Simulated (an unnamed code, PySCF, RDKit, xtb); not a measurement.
# BSi2H3: from the formula to a structure, part 2 of 2

Given the formula BSi2H3 and nothing else, which arrangement of the atoms is the most stable in the gas at 298.15 K, and what are its properties?

xtb, the unnamed code and PySCF; isolated molecules. Earlier steps stand in the parts before.

## Step 11: Putting it together

Energies in kcal/mol from c657a; G adds the thermal terms to the CCSD(T)/def2-TZVPP energy.

| label | SMILES | spin | r2SCAN-D4/def2-SVP, relaxed | HF/def2-TZVPP | MP2/def2-TZVPP | CCSD(T)/def2-TZVPP | G | share at equilibrium | T1 |
| --- | --- | --- | --- | --- | --- | --- | --- | --- | --- |
| c657a | B1[SiH]=[SiH]1 | singlet | 0.0 | 0.0 | 0.0 | 0.0 | 0.0 | 72.9 % | 0.016 |
| c525 | B1[Si][SiH2]1 | singlet | 4.6 | 6.1 | 1.7 | 1.4 | 0.6 | 27.1 % | 0.017 |
| c774 | [BH2][Si]1[H][Si]1 ‡ | singlet | 12.9 | 11.7 | 14.0 | 9.7 | 8.2 | < 0.1 % | 0.024 |

‡ marks the bonded skeleton alone, with all bonds drawn single: no Lewis structure was assigned that passes a check against the bond lengths.

Lowest found: c657a, `B1[SiH]=[SiH]1`, a singlet of point group C2v. Bond lengths: B1–Si2 1.928 Å, B1–Si3 1.928 Å, Si2–Si3 2.129 Å, B1–H4 1.201 Å, Si2–H5 1.499 Å, Si3–H6 1.499 Å. Angles: B1–Si2–Si3 56.5°, Si2–B1–Si3 67.0°, B1–Si3–Si2 56.5°, B1–Si2–H5 150.5°, Si3–Si2–H5 153.0°, Si2–B1–H4 146.5°, Si3–B1–H4 146.5°, B1–Si3–H6 150.5°, Si2–Si3–H6 153.0°.

```xyz
6

B    -1.6494    2.0812    0.6268
Si   -1.4047    1.3194   -1.1277
Si   -2.8930    0.6582    0.2436
H    -1.2760    2.8973    1.4253
H    -0.6828    1.2719   -2.4407
H    -4.0384   -0.2187    0.6518
```

## Step 12: Density, orbitals and dipole (PBE0/def2-TZVPD)

Input file input.yaml:

```yaml
crystal:
  periodic: [false, false, false]
  atoms:
    - {symbol: B, position_ang: [-1.649432, 2.081160, 0.626790]}
    - {symbol: Si, position_ang: [-1.404733, 1.319447, -1.127678]}
    - {symbol: Si, position_ang: [-2.892994, 0.658189, 0.243627]}
    - {symbol: H, position_ang: [-1.276024, 2.897349, 1.425318]}
    - {symbol: H, position_ang: [-0.682811, 1.271928, -2.440685]}
    - {symbol: H, position_ang: [-4.038387, -0.218687, 0.651758]}
basis:
  gaussian: {orbitals: def2-TZVPD}
hamiltonian: {xc: {name: PBE0}}
output: {forces: true, orbitals: {seedname: orbitals}}
```

Launch:

```bash
$ dft run input.yaml --threads 1 --pin off --max-ram 2610MiB --events-out events.jsonl --progress --plain --runs-dir runs
```

The log of the run (excerpt; [...] marks lines left out):

```text
Warning: RAYON_NUM_THREADS=1 ignored (pool sized by the plan → 1); use --threads N
Functional definition: PBE0
  name "PBE0"
[...]
910 factors; their error is unknown
[...]
mean field -16470.52893120 eV, -605.2807740962 hartree, gradient 1.7e-5 eV, S^2 0.000000; 0 other end points of the search recorded, 0 dependent functions left out
[...]
reference -16470.52896073 eV, -605.2807751814 hartree; 18, 18 occupied and 132, 132 virtual orbitals, 910 factors
Total energy: -16470.52896073 eV, -605.2807751814 hartree
Atom 0 at    -1.649432     2.081160     0.626790 Å, force     0.018717     0.039027     0.038197 eV/Å
Atom 1 at    -1.404733     1.319447    -1.127678 Å, force    -0.158429    -0.031462     0.213440 eV/Å
Atom 2 at    -2.892994     0.658189     0.243627 Å, force     0.202110     0.129081    -0.118144 eV/Å
Atom 3 at    -1.276024     2.897349     1.425318 Å, force    -0.098492    -0.214566    -0.209965 eV/Å
Atom 4 at    -0.682811     1.271928    -2.440685 Å, force    -0.047391     0.009993     0.098720 eV/Å
Atom 5 at    -4.038387    -0.218687     0.651758 Å, force     0.083484     0.067928    -0.022250 eV/Å
Dipole moment:    -0.080319    -0.175703    -0.171949 e Å
```

It took 11 s on 1 thread of Intel Xeon at 2.50GHz (Skylake/Cascade Lake), shared host.

## Step 13: Frequencies after a tight-binding relaxation (GFN2-xTB)

Input file start.xyz:

```xyz
6
c657a
B     -1.649432     2.081160     0.626790
Si    -1.404733     1.319447    -1.127678
Si    -2.892994     0.658189     0.243627
H     -1.276024     2.897349     1.425318
H     -0.682811     1.271928    -2.440685
H     -4.038387    -0.218687     0.651758
```

Launch:

```bash
$ xtb start.xyz --gfn 2 --ohess tight
```

The log of the run (excerpt; [...] marks lines left out):

```text
* xtb version 6.7.1
[...]
          :  # basis functions                  27          :
[...]
          :  # electrons                        14          :
[...]
          :  Hamiltonian                  GFN2-xTB          :
[...]
          :  net charge                          0          :
          :  unpaired electrons                  0          :
[...]
   *** convergence criteria satisfied after 15 iterations ***
[...]
   *** GEOMETRY OPTIMIZATION CONVERGED AFTER 6 ITERATIONS ***
[...]
   *** convergence criteria satisfied after 3 iterations ***
[...]
         ::                     SUMMARY                     ::
         :::::::::::::::::::::::::::::::::::::::::::::::::::::
         :: total energy              -6.076195054210 Eh    ::
         :: gradient norm              0.000203881576 Eh/a0 ::
         :: HOMO-LUMO gap              2.162141261363 eV    ::
         ::.................................................::
         :: SCC energy                -6.142266893480 Eh    ::
         :: -> isotropic ES            0.021987055137 Eh    ::
         :: -> anisotropic ES          0.002358788281 Eh    ::
         :: -> anisotropic XC         -0.008938797645 Eh    ::
         :: -> dispersion             -0.003773158258 Eh    ::
         :: repulsion energy           0.066071839270 Eh    ::
         :: add. restraining           0.000000000000 Eh    ::
         :: total charge               0.000000000000 e     ::
         :::::::::::::::::::::::::::::::::::::::::::::::::::::
[...]
         7        2.0000           -0.2695558              -7.3350 (HOMO)
         8                         -0.1900985              -5.1728 (LUMO)
[...]
     #   Z          covCN         q      C6AA      α(0)
     1   5 B        2.835     0.003    21.394     7.725
     2  14 Si       2.822     0.168   189.359    30.202
     3  14 Si       2.822     0.168   189.360    30.202
     4   1 H        0.938    -0.109     5.896     3.796
     5   1 H        0.912    -0.115     6.120     3.870
     6   1 H        0.912    -0.115     6.120     3.870
[...]
          | TOTAL ENERGY               -6.076195054184 Eh   |
          | TOTAL ENTHALPY             -6.043876583095 Eh   |
          | TOTAL FREE ENERGY          -6.075577441959 Eh   |
          | GRADIENT NORM               0.000203938535 Eh/α |
[...]
```

## Step 14: Electronic excitations (TD-PBE0/def2-SVPD)

An in-house driver calls PySCF's response routines at TD-PBE0/def2-SVPD; it has no typed input.

The log of the run:

```text
coarse grid: 6200 points
cycle   1  E = -604.9367998426  dE =  2.415e-01  |g| = 3.369e-01  |ddm| = 2.749e+00
cycle   2  E = -604.8747205684  dE =  6.208e-02  |g| = 4.882e-01  |ddm| = 1.221e+00
cycle   3  E = -604.9819022300  dE = -1.072e-01  |g| = 2.865e-02  |ddm| = 8.360e-01
cycle   4  E = -604.9822666630  dE = -3.644e-04  |g| = 8.792e-03  |ddm| = 6.772e-02
cycle   5  E = -604.9823002955  dE = -3.363e-05  |g| = 2.372e-03  |ddm| = 2.079e-02
cycle   6  E = -604.9823026415  dE = -2.346e-06  |g| = 3.061e-04  |ddm| = 4.679e-03
final grid: 51176 points
cycle   7  E = -605.0579914140  dE = -8.037e-06  |g| = 2.081e-03  |ddm| = 2.314e-02
cycle   8  E = -605.0579891555  dE =  2.258e-06  |g| = 3.141e-03  |ddm| = 7.525e-03
cycle   9  E = -605.0579931106  dE = -3.955e-06  |g| = 2.350e-04  |ddm| = 4.790e-03
cycle  10  E = -605.0579931382  dE = -2.757e-08  |g| = 6.563e-05  |ddm| = 5.850e-04
cycle  11  E = -605.0579931399  dE = -1.699e-09  |g| = 1.660e-05  |ddm| = 1.385e-04
cycle  12  E = -605.0579931400  dE = -1.349e-10  |g| = 5.614e-06  |ddm| = 4.440e-05
converged SCF energy = -605.0579931400

Static polarisability (au): isotropic 80.163, principal 59.206 79.179 102.104

Singlet excitations
state   eV       nm        f      main configurations
  1   3.8574    321.4   0.00000   H-1->L 0.99
  2   4.2043    294.9   0.00046   H-2->L 0.96
  3   4.2666    290.6   0.03097   H->L 0.84, H-1->L+2 0.10
  4   4.8610    255.1   0.00000   H-2->L+1 0.98
  5   4.9138    252.3   0.00017   H-1->L+1 0.88, H->L+3 0.10
  6   5.1404    241.2   0.00000   H->L+2 0.99
  7   5.1663    240.0   0.06128   H->L+1 0.76, H-2->L+2 0.14
  8   5.2522    236.1   0.07603   H->L+3 0.87, H-1->L+1 0.08

Triplet excitations (Tamm-Dancoff, eV): 2.9354 3.5216 3.7029
```

The roots found:

| excited state | energy (eV) | strength |
| --- | --- | --- |
| 1 | 3.857 | 0.0000 |
| 2 | 4.204 | 0.0005 |
| 3 | 4.267 | 0.0310 |
| 4 | 4.861 | 0.0000 |
| 5 | 4.914 | 0.0002 |
| 6 | 5.140 | 0.0000 |
| 7 | 5.166 | 0.0613 |
| 8 | 5.252 | 0.0760 |

## Step 15: NMR shieldings (GIAO PBE0/pcSseg-1)

An in-house driver calls PySCF's response routines at GIAO PBE0/pcSseg-1; it has no typed input.

The log of the run:

```text
coarse grid: 6200 points
cycle   1  E = -605.1674971554  dE =  2.591e-01  |g| = 3.472e-01  |ddm| = 2.472e+00
cycle   2  E = -605.1099264371  dE =  5.757e-02  |g| = 4.872e-01  |ddm| = 1.387e+00
cycle   3  E = -605.2128460045  dE = -1.029e-01  |g| = 2.855e-02  |ddm| = 9.399e-01
cycle   4  E = -605.2131668440  dE = -3.208e-04  |g| = 6.535e-03  |ddm| = 5.901e-02
cycle   5  E = -605.2131798528  dE = -1.301e-05  |g| = 1.455e-03  |ddm| = 1.578e-02
cycle   6  E = -605.2131806876  dE = -8.348e-07  |g| = 3.553e-04  |ddm| = 3.105e-03
final grid: 51176 points
cycle   7  E = -605.2278868225  dE = -9.834e-06  |g| = 2.556e-03  |ddm| = 1.054e-02
cycle   8  E = -605.2278842706  dE =  2.552e-06  |g| = 3.443e-03  |ddm| = 7.876e-03
cycle   9  E = -605.2278888673  dE = -4.597e-06  |g| = 4.676e-04  |ddm| = 5.835e-03
cycle  10  E = -605.2278889445  dE = -7.721e-08  |g| = 7.945e-05  |ddm| = 9.037e-04
cycle  11  E = -605.2278889465  dE = -2.034e-09  |g| = 1.936e-05  |ddm| = 1.699e-04
cycle  12  E = -605.2278889466  dE = -8.492e-11  |g| = 1.415e-05  |ddm| = 6.126e-05
converged SCF energy = -605.2278889466

GIAO shielding tensors (ppm)
atom      isotropic    diamagn.    paramagn.     s11        s22        s33       span
  0 B       37.884     199.865    -161.981    -55.524     33.350    135.826    191.350
  1 Si     222.967     881.353    -658.387     32.997    163.696    472.208    439.211
  2 Si     222.951     881.132    -658.180     32.975    163.618    472.261    439.286
  3 H       24.371      29.510      -5.139     23.125     23.905     26.083      2.958
  4 H       23.648      28.052      -4.404     18.349     23.890     28.707     10.358
  5 H       23.648      29.023      -5.374     18.349     23.890     28.706     10.356
```

Isotropic shieldings, averaged over atoms that the bond graph makes equivalent (absolute, not shifts):

| atoms | shielding (ppm) |
| --- | --- |
| B1 | 37.9 |
| Si2, Si3 | 223.0 |
| H4 | 24.37 |
| H5, H6 | 23.65 |

## Step 16: The cation at the same geometry (PBE0/def2-TZVPD)

Edit input.yaml of step 12 so:

```diff
@@ -10,4 +10,9 @@
 basis:
-  gaussian: {orbitals: def2-TZVPD}
-hamiltonian: {xc: {name: PBE0}}
-output: {forces: true, orbitals: {seedname: orbitals}}
+  gaussian:
+    orbitals: def2-TZVPD
+hamiltonian:
+  xc: pbe0
+magnetization:
+  spin_polarized: true
+  initial_magnetization: 1
+total_charge: 1
```

Launch:

```bash
$ dft run input.yaml --threads 1 --pin off --max-ram 2610MiB --events-out events.jsonl --progress --plain --runs-dir runs
```

The log of the run:

```text
Warning: RAYON_NUM_THREADS=1 ignored (pool sized by the plan → 1); use --threads N
[... 2 set-up lines as earlier in the session ...]
  parameter a = 0.25
  parameter kappa = 0.804
  parameter beta = 0.06672455060314922
  exchange = (1 - a)*pbe_x(kappa = kappa, mu = beta*pi^2/3) + a*exact_x
  correlation = pbe_c(beta = beta)
910 factors; their error is unknown
mean field evaluation 1: about -16456.1599 eV, gradient 2.9e1 eV
mean field evaluation 2: about -16453.4513 eV, gradient 3.2e1 eV
mean field evaluation 4: about -16461.6596 eV, gradient 7.6e-1 eV
mean field evaluation 8: about -16461.6692 eV, gradient 1.3e-1 eV
mean field evaluation 16: about -16461.6693 eV, gradient 7.9e-4 eV
mean field evaluation 32: about -16461.6513 eV, gradient 1.1e0 eV
mean field -16461.66933975 eV, -604.9551901154 hartree, gradient 1.6e-5 eV, S^2 0.754609; 4 other end points of the search recorded, 0 dependent functions left out
reference -16461.66936857 eV, -604.9551911746 hartree; 18, 17 occupied and 132, 133 virtual orbitals, 910 factors
Total energy: -16461.66936857 eV, -604.9551911746 hartree
```

Wall time 45 s (1 thread of Intel Xeon at 2.50GHz (Skylake/Cascade Lake), shared host); peak memory 0.46 GiB.

Difference from the parent: 8.86 eV.

## Step 17: The anion at the same geometry (PBE0/def2-TZVPD)

Edit input.yaml of step 16 so:

```diff
@@ -12,4 +12,5 @@
     orbitals: def2-TZVPD
+total_charge: -1
 hamiltonian:
-  xc: pbe0
+  xc: {name: PBE0}
 magnetization:
@@ -17,2 +18,3 @@
   initial_magnetization: 1
-total_charge: 1
+scf:
+  lower_state_search: "off"
```

Launch:

```bash
$ dft run input.yaml --threads 1 --pin off --max-ram 2610MiB --events-out events.jsonl --progress --plain --runs-dir runs
```

The log of the run (excerpt; [...] marks lines left out):

```text
Warning: RAYON_NUM_THREADS=1 ignored (pool sized by the plan → 1); use --threads N
[... 2 set-up lines as earlier in the session ...]
[...]
910 factors; their error is unknown
[...]
mean field -16470.72676106 eV, -605.2880442094 hartree, gradient 8.4e-6 eV, S^2 0.781756; 0 other end points of the search recorded, 0 dependent functions left out
reference -16470.72679687 eV, -605.2880455253 hartree; 19, 18 occupied and 131, 132 virtual orbitals, 910 factors
Total energy: -16470.72679687 eV, -605.2880455253 hartree
Checks for a lower state left out: stability, starts, cluster_reference, orbital_swaps, neighbouring_geometries, increment
```

Wall time 10 s (1 thread of Intel Xeon at 2.50GHz (Skylake/Cascade Lake), shared host).

Parent less the species with the added electron: 0.20 eV.

## Step 18: The triplet at the same geometry (PBE0/def2-TZVPD)

Edit input.yaml of step 17 so:

```diff
@@ -12,9 +12,6 @@
     orbitals: def2-TZVPD
-total_charge: -1
-hamiltonian:
-  xc: {name: PBE0}
 magnetization:
   spin_polarized: true
-  initial_magnetization: 1
-scf:
-  lower_state_search: "off"
+  initial_magnetization: 2
+hamiltonian:
+  xc: pbe0
```

Launch:

```bash
$ dft run input.yaml --threads 1 --pin off --max-ram 2610MiB --events-out events.jsonl --progress --plain --runs-dir runs
```

The log of the run (excerpt; [...] marks lines left out):

```text
Warning: RAYON_NUM_THREADS=1 ignored (pool sized by the plan → 1); use --threads N
[... 7 set-up lines as earlier in the session ...]
910 factors; their error is unknown
mean field evaluation 1: about -16462.0749 eV, gradient 2.6e1 eV
mean field evaluation 2: about -16455.5247 eV, gradient 3.7e1 eV
mean field evaluation 4: about -16467.6135 eV, gradient 1.7e0 eV
mean field evaluation 8: about -16467.6386 eV, gradient 6.5e-2 eV
mean field evaluation 16: about -16467.6455 eV, gradient 4.5e-4 eV
mean field evaluation 32: about -16467.2672 eV, gradient 3.3e0 eV
mean field -16467.64548681 eV, -605.1748094692 hartree, gradient 9.5e-6 eV, S^2 2.014660; 6 other end points of the search recorded, 0 dependent functions left out
reference -16467.64552159 eV, -605.1748107472 hartree; 19, 17 occupied and 131, 133 virtual orbitals, 910 factors
Total energy: -16467.64552159 eV, -605.1748107472 hartree
```

It took 36 s on 1 thread of Intel Xeon at 2.50GHz (Skylake/Cascade Lake), shared host.

It lies 2.88 eV above the singlet.

## Step 19: Stability of the closed-shell solution (PBE0/def2-SVP)

Input file input.py:

```python
from pyscf import gto, dft

system = gto.M(
    atom='''
B   -1.649432   2.081160   0.626790
Si  -1.404733   1.319447  -1.127678
Si  -2.892994   0.658189   0.243627
H   -1.276024   2.897349   1.425318
H   -0.682811   1.271928  -2.440685
H   -4.038387  -0.218687   0.651758
''',
    verbose=3,
    max_memory=1860,
    basis='def2-svp',
)

ks = dft.RKS(system, xc='pbe0')
ks = ks.density_fit(auxbasis='def2-universal-jkfit')
ks.max_cycle = 100
ks.grids.level = 3
ks.kernel()
if not ks.converged:
    ks = ks.newton().run(ks.mo_coeff, ks.mo_occ)

e_final = ks.e_tot
print(f'total energy: {e_final:.8f} hartree')
mo_i, mo_e, stable_i, stable_e = ks.stability(internal=True, external=True, return_status=True)
print('stable: internal', stable_i, 'external', stable_e)
```

Launch:

```bash
$ OMP_NUM_THREADS=1 python input.py
```

The log of the run:

```text
converged SCF energy = -605.054817028867
total energy: -605.05481703 hartree
<class 'pyscf.df.df_jk.DFRKS'> wavefunction is stable in the internal stability analysis
<class 'pyscf.df.df_jk.DFRKS'> wavefunction is stable in the real -> complex stability analysis
<class 'pyscf.df.df_jk.DFRKS'> wavefunction is stable in the RHF/RKS -> UHF/UKS stability analysis
stable: internal True external True
```

## Step 20: Outcome

The summary covers parts 1 to 2.

| quantity | value |
| --- | --- |
| lowest structure found | B1[SiH]=[SiH]1, singlet, C2v |
| next finalist | B1[Si][SiH2]1, singlet, 0.6 kcal/mol higher in G |
| share at equilibrium, among the finalists | 72.9 % |
| funnel | 26 starts, 21 minima at GFN2-xTB, 14 screening runs, 3 relaxed, 3 ranked |
| harmonic wavenumbers, lowest and highest (r2SCAN-D4/def2-SVP) | 351 and 2675 cm⁻¹ |
| rotational constants, same geometry | 0.5308, 0.224, 0.1575 cm⁻¹ |
| dipole moment (PBE0/def2-TZVPD) | 1.24 D |
| HOMO energy (PBE0/def2-TZVPD) | -6.94 eV |
| LUMO energy (PBE0/def2-TZVPD) | -1.79 eV |
| HOMO–LUMO gap (PBE0/def2-TZVPD) | 5.15 eV |
| lowest excitation (TD-PBE0/def2-SVPD) | 3.86 eV (f = 0.000) |
| strongest of the states computed, same level | 5.25 eV (f = 0.076) |
| lowest triplet excitation, same level, Tamm-Dancoff | 2.94 eV |
| vertical ionisation energy | 8.86 eV |
| vertical electron affinity | 0.20 eV |
| vertical triplet less singlet | +2.88 eV |

In words: `B1[SiH]=[SiH]1` comes out lowest. Its margin of 0.6 kcal/mol is inside the likely error of CCSD(T)/def2-TZVPP with harmonic terms (about 2 kcal/mol), so the order of the first two is not settled. r2SCAN-D4/def2-SVP, relaxed, HF/def2-TZVPP and MP2/def2-TZVPP already put its bonding pattern lowest among the structures in one piece. A large T1 diagnostic among the finalists warns that one reference determinant may not suffice. It concerns: the finalist [BH2][Si]1[H][Si]1 ‡ (singlet). Lowest found is not proven lowest: the search is finite, and each finalist counts with one conformer. Patterns outside the rules of the enumeration were met only by chance. The lowest isomer need not be the one that is made and kept in a bottle, which depends on barriers.

‡ marks the bonded skeleton alone, with all bonds drawn single: no Lewis structure was assigned that passes a check against the bond lengths.
